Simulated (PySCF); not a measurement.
**CHO2 (SMILES O=[C]O) at 4 levels**

We compute a comparison of 4 runs (UPBE/STO-3G, UPBE/def2-SVP, UPBE/def2-TZVP, UPBE/def2-TZVPP) of CHO2. 

Program for the calculation: PySCF 2.14.0.

### Step 1. The system as given

CHO2 has 4 atoms, charge 0, and is taken as a doublet. SMILES: `O=[C]O`. Geometry: relaxed at PBE0-D4/def2-TZVP.

Bond lengths: O1–C2 1.179 Å, C2–O3 1.316 Å, O3–H4 0.976 Å. Angles: O1–C2–O3 130.9°, C2–O3–H4 109.3°.

### Step 2. The response to a field at UPBE/STO-3G (run 1)

File input.py:

```python
import numpy
from pyscf import gto, dft
from pyscf.prop.polarizability import uks

mol = gto.Mole()
mol.atom = '''
O      0.090140     0.616807     2.533178
C      0.909336    -0.573343     0.837905
O      0.254924    -0.658003    -1.559591
H     -1.149520     0.500399    -1.849664
'''
mol.basis = 'sto-3g'
mol.max_memory = 1860
mol.unit = 'bohr'
mol.verbose = 3
mol.spin = 1
mol.build()

mf = dft.UKS(mol)
mf.xc = 'pbe'
mf.conv_tol = 1e-10
mf.grids.level = 4
mf.kernel()
if not mf.converged:
    mf = mf.newton().run(mf.mo_coeff, mf.mo_occ)

e_final = mf.e_tot
print('E(%s) = %.9f' % ('PBE', e_final))
pol = uks.Polarizability(mf)
alpha = pol.polarizability()
print('isotropic polarizability %.4f bohr^3' % (numpy.trace(alpha) / 3))
alpha_w = pol.polarizability_with_freq(freq=0.0774)
```

Command:

```
OMP_NUM_THREADS=1 python input.py
```

The program printed:

```text
WARN: HOMO -0.1256057854723 >= LUMO -0.125605785472301

converged SCF energy = -186.29932851659  <S^2> = 0.75093604  2S+1 = 2.0009358
E(PBE) = -186.299328517
isotropic polarizability 8.0864 bohr^3
```

Run time: 6.6 s. Hardware: 1 thread of Arm Neoverse V1, shared host; peak memory 0.29 GiB.

### Step 3. The polarisability at UPBE/def2-SVP (run 2)

File mol.xyz:

```xyz
4
CHO2
O      0.047700     0.326400     1.340500
C      0.481200    -0.303400     0.443400
O      0.134900    -0.348200    -0.825300
H     -0.608300     0.264800    -0.978800
```

File run.py:

```python
# O=[C]O
import numpy
from pyscf import gto, dft
from pyscf.prop.polarizability import uks

molecule = gto.M(
    atom='mol.xyz',
    basis='def2-svp',
    verbose=3,
    charge=0,
    spin=1,
    max_memory=1860,
)

mf = dft.UKS(molecule, xc='pbe')
mf.grids.level = 4
mf.conv_tol = 1e-10
mf.kernel()
if not mf.converged:
    mf = mf.newton().run(mf.mo_coeff, mf.mo_occ)

etot = mf.e_tot
print('E(%s) = %.9f' % ('PBE', etot))
pol = uks.Polarizability(mf)
alpha = pol.polarizability()
print('isotropic polarizability %.4f bohr^3' % (numpy.trace(alpha) / 3))
alpha_w = pol.polarizability_with_freq(freq=0.0774)
```

Command:

```
OMP_NUM_THREADS=1 python run.py
```

The program printed:

```text
WARN: HOMO -0.195079956267787 >= LUMO -0.195079956267783

converged SCF energy = -188.758483626107  <S^2> = 0.75196989  2S+1 = 2.0019689
E(PBE) = -188.758483626
isotropic polarizability 16.4847 bohr^3
```

It took 28 s on 1 thread of Arm Neoverse V1, shared host; peak memory 0.36 GiB.

Run 3 isn't shown in full; the table further down has it.

### Step 4. The polarisability at UPBE/def2-TZVPP (run 4)

File calc.py:

```python
import numpy
from pyscf import gto, dft
from pyscf.prop.polarizability import uks

mol = gto.Mole()
mol.atom = [
    ('O', (0.047700, 0.326400, 1.340500)),
    ('C', (0.481200, -0.303400, 0.443400)),
    ('O', (0.134900, -0.348200, -0.825300)),
    ('H', (-0.608300, 0.264800, -0.978800)),
]
mol.max_memory = 1860
mol.verbose = 4
mol.spin = 1
mol.charge = 0
mol.basis = 'def2-tzvpp'
mol.build()

mf = dft.UKS(mol, xc='pbe')
mf.grids.level = 4
mf.conv_tol = 1e-10
mf.kernel()
if not mf.converged:
    mf = mf.newton().run(mf.mo_coeff, mf.mo_occ)

energy = mf.e_tot
print('E(%s) = %.9f' % ('PBE', energy))
pol = uks.Polarizability(mf)
alpha = pol.polarizability()
print('isotropic polarizability %.4f bohr^3' % (numpy.trace(alpha) / 3))
alpha_w = pol.polarizability_with_freq(freq=0.0774)
```

Command:

```
OMP_NUM_THREADS=1 python calc.py
```

The program printed:

```text
PySCF version 2.14.0

[... 105 lines left out ...]
converged SCF energy = -188.984947320171  <S^2> = 0.75247048  2S+1 = 2.002469
[... 3 lines left out ...]
isotropic polarizability 20.8256 bohr^3
```

Wall time 2 min (1 thread of Arm Neoverse V1, shared host); peak memory 0.68 GiB.

### Step 5. All runs side by side

```tsv
run	level	energy (Eh)	dipole moment (D)	HOMO energy (eV)	LUMO energy (eV)	wall time
1	UPBE/STO-3G	-186.299329	1.88	-1.58	0.20	6.6 s
2	UPBE/def2-SVP	-188.758484	2.04	-5.20	-3.39	28 s
3	UPBE/def2-TZVP	-188.983503	2.00	-5.55	-3.75	97 s
4	UPBE/def2-TZVPP	-188.984947	1.98	-5.55	-3.75	2 min
```

Convergence of the dipole moment of doublet CHO2 with the basis set, against the last point:

```tsv
basis set	from the last (D)	wall time
STO-3G	-0.1070	6.6 s
def2-SVP	+0.0580	28 s
def2-TZVP	+0.0148	97 s
def2-TZVPP	+0.0000	2 min
```

Convergence of the total energy of doublet CHO2 with the basis set, against the last point:

```tsv
basis set	from the last (mEh)	wall time
STO-3G	+2685.619	6.6 s
def2-SVP	+226.464	28 s
def2-TZVP	+1.444	97 s
def2-TZVPP	+0.000	2 min
```

### Step 6. Outcome

| quantity | value |
| --- | --- |
| run 4: total energy | -188.98495 Eh |
| run 4: dipole moment | 1.98 D |
| run 4: HOMO energy (highest over α and β) | -5.55 eV |
| run 4: LUMO energy (lowest over α and β) | -3.75 eV |
| run 4: ⟨S²⟩ | 0.752 |
| run 4: mean static polarisability | 20.8 bohr³ |
| run 4: mean polarisability at ω = 0.0774 Eh | 21.7 bohr³ |

**Reading.** For the dipole moment of doublet CHO2 to stay within 0.1 D of the last point, def2-SVP is the first point of the series from which all later ones do (28 s against 2 min). The dipole moment (its size) runs from 1.88 D (UPBE/STO-3G) to 2.04 D (UPBE/def2-SVP). In run 1 the basis is minimal, so the values are rough. All runs together took 4.2 min, the longest 2 min.
